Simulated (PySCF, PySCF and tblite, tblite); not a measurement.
# C₅H₁₃N: conformers and averaged spectra

Aim: find the conformers of C₅H₁₃N (`CCCN(C)C`), weigh them, and average their properties.

Programs: PySCF 2.14.0 with density-fitted response routines of our own, and tblite 0.8.0. All values are computed, except where a source is named. Atoms count from 0 throughout.

### Step 1. The starting structure

19 atoms, charge 0, multiplicity 1; geometry from: MMFF94s geometry.

Bonds of the start (Å): C0–C1 1.52, C0–H6 1.10, C0–H7 1.09, C0–H8 1.09, C1–C2 1.52, C1–H10 1.11, C1–H9 1.10, C2–H11 1.10, C2–H12 1.10, C2–N3 1.48, C4–H13 1.10, C4–H14 1.09, C4–H15 1.10, C5–H16 1.09, C5–H17 1.09, C5–H18 1.09, N3–C4 1.48, N3–C5 1.46.

### Step 2. GFN2-xTB relaxation, conformer 1

The job: settings as JSON, then the geometry in Å.

```
{"job": {"xc": "GFN2-xTB", "basis": "xTB", "kind": "relax"}, "charge": 0, "multiplicity": 1}
C      2.251500    -0.210300    -0.730100
C      1.510400     0.213300     0.531400
C      0.132400     0.796000     0.279100
N     -0.793900    -0.087600    -0.459300
C     -1.166600    -1.266800     0.354200
C     -2.004100     0.635900    -0.849900
H      2.329500     0.636200    -1.428900
H      1.730900    -1.021200    -1.233800
H      3.258700    -0.554600    -0.486600
H      2.114000     0.966500     1.059300
H      1.449100    -0.646800     1.222900
H     -0.323800     1.108900     1.232200
H      0.264900     1.716000    -0.303500
H     -1.863700    -1.899900    -0.209200
H     -0.299000    -1.886000     0.560500
H     -1.636200    -0.984400     1.309800
H     -2.666500    -0.004700    -1.425800
H     -2.554900     1.013600     0.017400
H     -1.742700     1.485300    -1.489100
```

Command:

```console
> OMP_NUM_THREADS=1 python ens_run.py task.json out
```

This one command runs the whole study; its stages follow in the order run.

Standard output:

```text
step      E/eV     max force
  0    -551.03457    0.818
  1    -551.06158    0.265
  2    -551.06992    0.258
  3    -551.08174    0.236
  4    -551.08951    0.236
  5    -551.09422    0.127
  6    -551.09558    0.069
  7    -551.09620    0.061
  8    -551.09671    0.059
  9    -551.09722    0.060
 10    -551.09774    0.060
 11    -551.09833    0.057
 12    -551.09905    0.079
 13    -551.09993    0.082
 14    -551.10094    0.085
 15    -551.10190    0.070
 16    -551.10266    0.060
 17    -551.10320    0.062
 18    -551.10362    0.046
 19    -551.10402    0.043
 20    -551.10443    0.050
 21    -551.10485    0.067
 22    -551.10522    0.052
 23    -551.10552    0.050
 24    -551.10582    0.045
 25    -551.10614    0.056
 26    -551.10649    0.064
 27    -551.10680    0.049
 28    -551.10705    0.053
 29    -551.10726    0.044
 30    -551.10748    0.052
 31    -551.10773    0.050
 32    -551.10799    0.044
 33    -551.10823    0.042
 34    -551.10848    0.048
 35    -551.10877    0.065
 36    -551.10907    0.056
 37    -551.10931    0.036
 38    -551.10931    0.036
 39    -551.10939    0.026
 40    -551.10953    0.019
 41    -551.10956    0.019
 42    -551.10963    0.013
 43    -551.10965    0.013
 44    -551.10969    0.013
 45    -551.10972    0.020
 46    -551.10977    0.021
 47    -551.10982    0.018
 48    -551.10987    0.017
 49    -551.10992    0.018
 50    -551.10997    0.022
 51    -551.11001    0.019
 52    -551.11005    0.013
 53    -551.11008    0.013
 54    -551.11012    0.016
 55    -551.11015    0.017
 56    -551.11019    0.017
 57    -551.11022    0.017
 58    -551.11025    0.017
 59    -551.11029    0.019
 60    -551.11035    0.022
 61    -551.11042    0.024
 62    -551.11048    0.025
 63    -551.11054    0.023
 64    -551.11061    0.022
 65    -551.11068    0.018
 66    -551.11074    0.018
 67    -551.11080    0.019
 68    -551.11086    0.019
 69    -551.11093    0.023
 70    -551.11101    0.023
 71    -551.11108    0.019
 72    -551.11114    0.017
 73    -551.11118    0.017
 74    -551.11121    0.013
 75    -551.11124    0.012
 76    -551.11128    0.016
 77    -551.11133    0.019
 78    -551.11139    0.017
 79    -551.11144    0.016
 80    -551.11147    0.015
 81    -551.11150    0.012
 82    -551.11153    0.013
 83    -551.11156    0.013
 84    -551.11159    0.013
 85    -551.11162    0.011
 86    -551.11164    0.012
 87    -551.11166    0.010
 88    -551.11168    0.008
 89    -551.11170    0.009
 90    -551.11171    0.011
 91    -551.11174    0.014
 92    -551.11177    0.015
 93    -551.11180    0.010
 94    -551.11181    0.009
 95    -551.11183    0.009
 96    -551.11184    0.012
 97    -551.11187    0.015
 98    -551.11190    0.014
 99    -551.11194    0.014
100    -551.11197    0.015
101    -551.11199    0.011
102    -551.11201    0.011
103    -551.11202    0.009
104    -551.11204    0.009
105    -551.11205    0.009
106    -551.11206    0.008
107    -551.11207    0.007
108    -551.11208    0.007
109    -551.11209    0.007
110    -551.11210    0.008
111    -551.11210    0.008
112    -551.11211    0.008
113    -551.11212    0.006
114    -551.11212    0.006
115    -551.11213    0.006
116    -551.11213    0.004
```

Wall time 0.56 s (1 thread of Intel Xeon 6975P-C, shared host).

The energy fell by 0.078 eV, and the atoms moved 0.15 Å (root mean square).

**GFN2-xTB relaxation, conformer 2**

The job: settings as JSON, then the geometry in Å.

```
{"job": {"xc": "GFN2-xTB", "basis": "xTB", "kind": "relax"}, "charge": 0, "multiplicity": 1}
C     -2.709300     0.151900    -0.003300
C     -1.354500    -0.078600     0.610900
C     -0.214600     0.320600    -0.334800
N      1.112500     0.240900     0.264700
C      2.104200     0.866100    -0.592100
C      1.501600    -1.152900     0.534700
H     -3.507300    -0.141900     0.689400
H     -2.829700    -0.422100    -0.918100
H     -2.856700     1.209700    -0.242000
H     -1.276200    -1.144500     0.888100
H     -1.278700     0.490700     1.549300
H     -0.279200    -0.281700    -1.252800
H     -0.411400     1.367300    -0.623400
H      1.864100     1.923000    -0.762300
H      3.094300     0.856100    -0.132700
H      2.168200     0.376900    -1.564500
H      2.519800    -1.187600     0.960100
H      0.854300    -1.620800     1.285100
H      1.488900    -1.763900    -0.363900
```

Standard output:

```text
step      E/eV     max force
  0    -551.03526    0.959
  1    -551.06641    0.283
  2    -551.07285    0.242
  3    -551.09014    0.214
  4    -551.09455    0.182
  5    -551.09704    0.088
  6    -551.09780    0.072
  7    -551.09840    0.066
  8    -551.09876    0.047
  9    -551.09910    0.054
 10    -551.09944    0.072
 11    -551.09985    0.075
 12    -551.10025    0.055
 13    -551.10053    0.037
 14    -551.10053    0.037
 15    -551.10062    0.028
 16    -551.10080    0.021
 17    -551.10084    0.022
 18    -551.10097    0.022
 19    -551.10104    0.020
 20    -551.10115    0.031
 21    -551.10128    0.040
 22    -551.10144    0.038
 23    -551.10159    0.036
 24    -551.10175    0.039
 25    -551.10193    0.039
 26    -551.10214    0.050
 27    -551.10235    0.044
 28    -551.10254    0.031
 29    -551.10272    0.032
 30    -551.10291    0.035
 31    -551.10308    0.032
 32    -551.10325    0.039
 33    -551.10341    0.038
 34    -551.10360    0.037
 35    -551.10379    0.043
 36    -551.10392    0.029
 37    -551.10399    0.020
 38    -551.10405    0.018
 39    -551.10412    0.027
 40    -551.10421    0.029
 41    -551.10428    0.019
 42    -551.10435    0.020
 43    -551.10442    0.020
 44    -551.10450    0.029
 45    -551.10457    0.022
 46    -551.10461    0.015
 47    -551.10464    0.014
 48    -551.10468    0.025
 49    -551.10473    0.030
 50    -551.10477    0.022
 51    -551.10481    0.016
 52    -551.10485    0.015
 53    -551.10489    0.024
 54    -551.10495    0.032
 55    -551.10503    0.028
 56    -551.10509    0.016
 57    -551.10514    0.015
 58    -551.10517    0.015
 59    -551.10520    0.013
 60    -551.10523    0.012
 61    -551.10526    0.012
 62    -551.10529    0.014
 63    -551.10531    0.010
 64    -551.10533    0.008
 65    -551.10534    0.008
 66    -551.10535    0.007
 67    -551.10536    0.006
 68    -551.10536    0.005
 69    -551.10537    0.004
 70    -551.10537    0.005
 71    -551.10537    0.005
 72    -551.10538    0.006
 73    -551.10538    0.006
 74    -551.10539    0.006
 75    -551.10539    0.006
 76    -551.10540    0.006
 77    -551.10541    0.009
 78    -551.10542    0.009
 79    -551.10542    0.006
 80    -551.10543    0.005
 81    -551.10543    0.004
```

Wall time 0.41 s (1 thread of Intel Xeon 6975P-C, shared host).

The energy fell by 0.070 eV, and the atoms moved 0.09 Å (root mean square).

### Step 3. GFN2-xTB relaxation, conformer 3

The job: settings as JSON, then the geometry in Å.

```
{"job": {"xc": "GFN2-xTB", "basis": "xTB", "kind": "relax"}, "charge": 0, "multiplicity": 1}
C      2.575200    -0.202900    -0.289400
C      1.163800     0.017500     0.266100
C      0.106900    -0.218800    -0.796600
N     -1.301600    -0.033400    -0.393700
C     -1.716700    -1.003400     0.640100
C     -1.609700     1.325000     0.026100
H      2.687400    -1.218100    -0.668000
H      3.324600    -0.029300     0.493700
H      2.773400     0.491900    -1.108500
H      1.101800     1.031000     0.676500
H      1.021700    -0.677500     1.113600
H      0.288800     0.453500    -1.644600
H      0.207300    -1.226200    -1.199200
H     -2.793900    -0.942000     0.790000
H     -1.508700    -2.018200     0.310300
H     -1.226200    -0.833700     1.609100
H     -1.310500     2.044500    -0.744200
H     -2.685500     1.441600     0.172900
H     -1.107900     1.607700     0.969700
```

Standard output:

```text
step      E/eV     max force
  0    -551.06643    0.891
  1    -551.09365    0.253
  2    -551.10170    0.214
  3    -551.11061    0.254
  4    -551.11783    0.235
  5    -551.12227    0.119
  6    -551.12377    0.083
  7    -551.12429    0.051
  8    -551.12459    0.057
  9    -551.12486    0.061
 10    -551.12515    0.049
 11    -551.12545    0.048
 12    -551.12572    0.036
 13    -551.12572    0.036
 14    -551.12584    0.025
 15    -551.12606    0.028
 16    -551.12614    0.030
 17    -551.12628    0.028
 18    -551.12637    0.031
 19    -551.12652    0.031
 20    -551.12672    0.047
 21    -551.12699    0.054
 22    -551.12725    0.037
 23    -551.12746    0.027
 24    -551.12762    0.032
 25    -551.12777    0.031
 26    -551.12791    0.027
 27    -551.12800    0.018
 28    -551.12807    0.016
 29    -551.12811    0.015
 30    -551.12815    0.015
 31    -551.12818    0.013
 32    -551.12821    0.015
 33    -551.12824    0.016
 34    -551.12829    0.015
 35    -551.12833    0.014
 36    -551.12836    0.011
 37    -551.12838    0.011
 38    -551.12839    0.009
 39    -551.12841    0.008
 40    -551.12842    0.008
 41    -551.12843    0.008
 42    -551.12844    0.007
 43    -551.12846    0.007
 44    -551.12847    0.008
 45    -551.12848    0.008
 46    -551.12849    0.009
 47    -551.12850    0.009
 48    -551.12852    0.009
 49    -551.12853    0.010
 50    -551.12854    0.011
 51    -551.12854    0.009
 52    -551.12855    0.007
 53    -551.12856    0.007
 54    -551.12857    0.008
 55    -551.12857    0.007
 56    -551.12858    0.004
 57    -551.12858    0.002
```

It took 0.27 s on 1 thread of Intel Xeon 6975P-C, shared host.

The energy fell by 0.062 eV, and the atoms moved 0.05 Å (root mean square).

**GFN2-xTB relaxation, conformer 4**

The job: settings as JSON, then the geometry in Å.

```
{"job": {"xc": "GFN2-xTB", "basis": "xTB", "kind": "relax"}, "charge": 0, "multiplicity": 1}
C      1.926500     0.233000    -0.480700
C      1.219300    -0.907800     0.222200
C      0.041800    -0.513300     1.119300
N     -1.169700     0.069900     0.492600
C     -1.640200    -0.670000    -0.660700
C     -1.090000     1.493800     0.247300
H      1.316500     0.616600    -1.313700
H      2.874400    -0.102200    -0.898300
H      2.137200     1.056100     0.209300
H      1.958400    -1.403300     0.884200
H      0.919400    -1.670800    -0.502900
H     -0.293300    -1.422900     1.641900
H      0.383000     0.155100     1.925500
H     -0.966100    -0.559800    -1.531100
H     -1.748900    -1.726600    -0.440800
H     -2.634400    -0.311400    -0.954300
H     -2.072300     1.892900    -0.008300
H     -0.768800     2.027000     1.149900
H     -0.402600     1.752900    -0.557900
```

Standard output:

```text
step      E/eV     max force
  0    -550.96234    0.816
  1    -550.99246    0.369
  2    -551.00084    0.285
  3    -551.01640    0.303
  4    -551.02254    0.219
  5    -551.02549    0.098
  6    -551.02680    0.093
  7    -551.02785    0.077
  8    -551.02836    0.050
  9    -551.02866    0.051
 10    -551.02895    0.046
 11    -551.02929    0.048
 12    -551.02962    0.049
 13    -551.02991    0.038
 14    -551.02991    0.038
 15    -551.03007    0.035
 16    -551.03042    0.022
 17    -551.03047    0.020
 18    -551.03067    0.023
 19    -551.03076    0.023
 20    -551.03091    0.029
 21    -551.03109    0.035
 22    -551.03135    0.036
 23    -551.03158    0.031
 24    -551.03175    0.027
 25    -551.03189    0.030
 26    -551.03202    0.027
 27    -551.03217    0.028
 28    -551.03232    0.029
 29    -551.03245    0.025
 30    -551.03255    0.024
 31    -551.03263    0.022
 32    -551.03275    0.028
 33    -551.03293    0.034
 34    -551.03321    0.036
 35    -551.03360    0.043
 36    -551.03403    0.047
 37    -551.03442    0.036
 38    -551.03469    0.032
 39    -551.03486    0.025
 40    -551.03498    0.020
 41    -551.03506    0.019
 42    -551.03513    0.020
 43    -551.03522    0.020
 44    -551.03529    0.020
 45    -551.03535    0.019
 46    -551.03542    0.021
 47    -551.03550    0.021
 48    -551.03559    0.027
 49    -551.03569    0.027
 50    -551.03580    0.024
 51    -551.03593    0.024
 52    -551.03611    0.029
 53    -551.03631    0.040
 54    -551.03651    0.042
 55    -551.03667    0.032
 56    -551.03681    0.036
 57    -551.03695    0.024
 58    -551.03709    0.027
 59    -551.03726    0.031
 60    -551.03739    0.027
 61    -551.03756    0.028
 62    -551.03770    0.030
 63    -551.03787    0.027
 64    -551.03807    0.029
 65    -551.03831    0.031
 66    -551.03857    0.030
 67    -551.03879    0.034
 68    -551.03900    0.042
 69    -551.03905    0.060
 70    -551.03940    0.035
 71    -551.03964    0.031
 72    -551.04008    0.028
 73    -551.04035    0.035
 74    -551.04059    0.046
 75    -551.04082    0.042
 76    -551.04106    0.038
 77    -551.04131    0.036
 78    -551.04156    0.050
 79    -551.04179    0.044
 80    -551.04199    0.034
 81    -551.04225    0.032
 82    -551.04244    0.033
 83    -551.04272    0.031
 84    -551.04290    0.034
 85    -551.04305    0.038
 86    -551.04318    0.033
 87    -551.04321    0.044
 88    -551.04342    0.028
 89    -551.04352    0.023
 90    -551.04365    0.024
 91    -551.04375    0.027
 92    -551.04391    0.028
 93    -551.04403    0.023
 94    -551.04414    0.019
 95    -551.04420    0.019
 96    -551.04430    0.018
 97    -551.04441    0.021
 98    -551.04455    0.025
 99    -551.04468    0.029
100    -551.04483    0.036
101    -551.04503    0.035
102    -551.04536    0.046
103    -551.04592    0.066
104    -551.04639    0.070
105    -551.04694    0.066
106    -551.04739    0.055
107    -551.04778    0.038
108    -551.04727    0.125
109    -551.04834    0.037
110    -551.04852    0.030
111    -551.04879    0.028
112    -551.04886    0.025
113    -551.04899    0.023
114    -551.04906    0.022
115    -551.04916    0.020
116    -551.04926    0.023
117    -551.04941    0.027
118    -551.04957    0.031
119    -551.04973    0.031
120    -551.04988    0.025
121    -551.05001    0.025
122    -551.05013    0.025
123    -551.05025    0.028
124    -551.05034    0.032
125    -551.05045    0.028
126    -551.05056    0.020
127    -551.05069    0.027
128    -551.05085    0.031
129    -551.05107    0.031
130    -551.05129    0.030
131    -551.05150    0.033
132    -551.05173    0.035
133    -551.05198    0.040
134    -551.05223    0.040
135    -551.05232    0.056
136    -551.05260    0.027
137    -551.05273    0.026
138    -551.05284    0.017
139    -551.05289    0.014
140    -551.05292    0.011
141    -551.05294    0.009
142    -551.05296    0.007
143    -551.05297    0.007
144    -551.05298    0.005
145    -551.05299    0.005
146    -551.05299    0.004
147    -551.05300    0.003
```

Run time: 0.74 s. Hardware: 1 thread of Intel Xeon 6975P-C, shared host.

The energy fell by 0.091 eV, and the atoms moved 0.60 Å (root mean square).

(Part 1 of 3 ends here.)
